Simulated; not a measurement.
**How the elastic constant C13 of anti-La2O3-type Mg3Sb2 moves with the method**

No measured value is used here.

```csv
level (code),value (GPa),cell (Å³/atom)
LDA,24.4,24.94
PBE,20.8,26.60
PBEsol,23.4,25.76
r²SCAN,[?],26.18
```

Q: Fill in the missing entries.

A: 
- r²SCAN, value (GPa): 21.4

Each level is taken at its own relaxed cell. Cutoffs differ between the levels. The program's density-functional and Hartree–Fock values are scalar-relativistic unless marked +SOC, with PAW data made under PBE.
